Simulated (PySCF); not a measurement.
Excited states between 380 and 750 nm. Vertical TDDFT excitations of isolated species (PySCF; the level stands beside each; core orbitals frozen in the response), one conformer each, no solvent. Relativistic effects are left out although some hold elements past zinc.

1. `C[C@@H](CCN)N`
2. `CCc1ocpc1Cl`
3. `c1cnncn1`
4. `C1=NC=NC=N1`
5. `O=C([SiH3])C[SiH3]`
6. `NC(=O)C(=O)C(F)(F)F`
7. `[O]=[Ti]([Cl])[Cl]`
8. `[H][Ga]([H])[S]C`
9. `CC(=O)[SiH2][SiH3]`

Q: For which of them does the calculation put a singlet between 380 and 750 nm?

A: 3 and 6.

1. (B3LYP/def2-SVPD on a GFN2-xTB geometry) 205 nm (f 0.004); 204 nm (f 0.041); 189 nm (f 0.004); 188 nm (f 0.003); 180 nm (f 0.004).
2. (B3LYP/def2-SVPD on a GFN2-xTB geometry) 254 nm (f 0.050); 222 nm (f 0.034); 211 nm (f 0.009); 210 nm (f 0.007); 207 nm (f 0.011).
3. (B3LYP/def2-SVPD on a GFN2-xTB geometry) 424 nm (f 0.004); 341 nm (f 0.000); 236 nm (f 0.000); 218 nm (f 0.000); 212 nm (f 0.068). S1 lies in the visible range (380 to 750 nm), at 424 nm, f = 0.0042; light of that wavelength is violet, and its complementary colour is yellow-green; a Tamm–Dancoff triplet lies at 553 nm, without intensity as long as spin–orbit coupling is left out.
4. (CAM-B3LYP/def2-SVPD on a GFN2-xTB geometry) 261 nm (f 0.000); 256 nm (f 0.000 summed over 2 states); 254 nm (f 0.015); 193 nm (f 0.000); 170 nm (f 0.000).
5. (CAM-B3LYP/def2-SVPD on a GFN2-xTB geometry) 351 nm (f 0.001); 196 nm (f 0.001); 182 nm (f 0.003); 175 nm (f 0.245); 172 nm (f 0.053). No computed singlet lies in the visible range (380 to 750 nm); the lowest, at 351 nm, stands 0.27 eV above its violet end (3.26 eV); a Tamm–Dancoff triplet lies at 427 nm, without intensity as long as spin–orbit coupling is left out.
6. (PBE0/def2-SVPD on a GFN2-xTB geometry) 399 nm (f 0.000); 258 nm (f 0.028); 252 nm (f 0.000); 176 nm (f 0.000); 167 nm (f 0.015). S1 lies in the visible range (380 to 750 nm), at 399 nm, dark in the vertical dipole picture (f under 0.0005); light of that wavelength is violet, and its complementary colour is yellow-green; a Tamm–Dancoff triplet lies at 485 nm, without intensity as long as spin–orbit coupling is left out.
7. (B3LYP/def2-SVPD on a PBE0-D3(BJ)/def2-SVP geometry) 356 nm (f 0.002); 328 nm (f 0.001); 326 nm (f 0.000); 305 nm (f 0.000); 305 nm (f 0.016). No computed singlet lies in the visible range (380 to 750 nm); the lowest, at 356 nm, stands 0.22 eV above its violet end (3.26 eV).
8. (CAM-B3LYP/def2-SVPD on a PBE0-D3(BJ)/def2-SVP geometry) 244 nm (f 0.078); 231 nm (f 0.002); 208 nm (f 0.001); 204 nm (f 0.013); 193 nm (f 0.045).
9. (CAM-B3LYP/def2-SVPD on a PBE0-D3(BJ)/def2-SVP geometry) 347 nm (f 0.003); 197 nm (f 0.008); 189 nm (f 0.059); 185 nm (f 0.024); 178 nm (f 0.083). No computed singlet lies in the visible range (380 to 750 nm); the lowest, at 347 nm, stands 0.32 eV above its violet end (3.26 eV); a Tamm–Dancoff triplet lies at 420 nm, without intensity as long as spin–orbit coupling is left out.

Wall-clock times: TDDFT B3LYP/def2-SVPD (4 runs, 4 to 18 atoms), 6.5 to 46 s each; TDDFT CAM-B3LYP/def2-SVPD (4 runs, 8 to 13 atoms), 19 to 65 s each; TDDFT PBE0/def2-SVPD (11 atoms), 37 s. They ran on one thread of various AMD EPYC and Arm Neoverse processors (where recorded). Each time covers all that its run computed. Some hosts were shared with other jobs.
